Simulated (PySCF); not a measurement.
Gas-phase reaction: 4 CH₂CF₂ + C₄H₁₀ (n-butane) → 4 F₂ + 3 C₄H₆ (cyclic)

Method: PySCF energies plus ideal-gas RRHO corrections (1 bar). † marks an energy on the PBE0/def2-TZVP geometry and frequencies; other levels use their own. MP2 and CCSD(T) freeze the core. 6-31G* has spherical d functions here. All species are closed-shell singlets. MP2 isn't extrapolated to the basis-set limit. CCSD(T) isn't extrapolated to the basis-set limit.

| level | ΔH°(298 K), kJ |
|---|---|
| BLYP/def2-TZVP† | 1969 |
| CCSD(T)/def2-SVP† | 2021 |
| HF/6-31G* | ___ |
| HF/def2-TZVP† | 2267 |
| M06-2X/def2-TZVP† | 2135 |
| MP2/def2-SVP† | ___ |
| PBE/def2-SVP | ___ |
| PBE0/def2-SVP† | 2094 |
| PBE0/def2-TZVP | ___ |
| r2SCAN/def2-TZVP† | 2074 |

Some entries are withheld; supply them.


- HF/6-31G*, ΔH°(298 K), kJ: 2230
- MP2/def2-SVP†, ΔH°(298 K), kJ: 2091
- PBE/def2-SVP, ΔH°(298 K), kJ: 2014
- PBE0/def2-TZVP, ΔH°(298 K), kJ: 2048
